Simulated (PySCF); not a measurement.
Compound: 1,3,5-hexatriyne, C6H2.
Cartesian coordinates in Å at the PBE0-D3(BJ)/def2-SVP level; atoms count from 1:
```
atom  x, y, z in Å
C1     3.008    0.864    0.663
C2     1.861    0.534    0.417
C3     0.577    0.166    0.143
C4    -0.577   -0.166   -0.104
C5    -1.861   -0.534   -0.379
C6    -3.008   -0.864   -0.624
H7     4.020    1.154    0.878
H8    -4.020   -1.154   -0.840
```

Computed, not measured: core-valence-separated Tamm–Dancoff BHandHLYP/aug-pcX-1 (pcseg-1 on H) in PySCF, non-relativistic, gas phase, PBE0-D3(BJ)/def2-SVP geometry. The energies are unshifted.

The lowest roots of each edge with f over 0.003 (five at most, numbered afresh; weaker and dark ones are left out), with transition dipoles (au) in the frame of the coordinates:

```csv
root,edge,E (eV),f,μx,μy,μz
1,C,283.00,0.1137,0.0069,0.0600,-0.1130
2,C,283.00,0.1137,-0.0426,0.1078,0.0546
3,C,283.35,0.0743,-0.0062,-0.0467,0.0921
4,C,283.35,0.0743,0.0344,-0.0880,-0.0423
5,C,283.56,0.0833,-0.0073,-0.0476,0.0984
```

**Question.** What is the unit vector of the molecular axis, and which share of each root's |μ|² lies along it?

**Answer.** (0.94, 0.27, 0.20), up to sign.

```
root  core hole on  share along it  final orbital
   1         C1/C6            0.00              π
   2         C1/C6            0.00              π
   3         C3/C4            0.00              π
   4         C3/C4            0.00              π
   5         C2/C5            0.00              π
```

The 1s orbitals are σ, so light polarised along the axis reaches σ orbitals and light across it π orbitals.

**Question.** Molecules are fixed in this frame and the field points along x. What effective strengths 3 f cos²θ do the roots have (θ between field and μ)?

**Answer.** root 1 (C1/C6): 0.001, root 2 (C1/C6): 0.038, root 3 (C3/C4): 0.001, root 4 (C3/C4): 0.025, root 5 (C2/C5): 0.001. Root 2 is the strongest. Averaged over all orientations cos²θ is 1/3, which gives f back. For degenerate partners only the sum has meaning, as the program may mix them freely.

Timing: the PySCF run behind this (8 atoms in its input) took 15 s of wall time on one thread (processor not recorded).
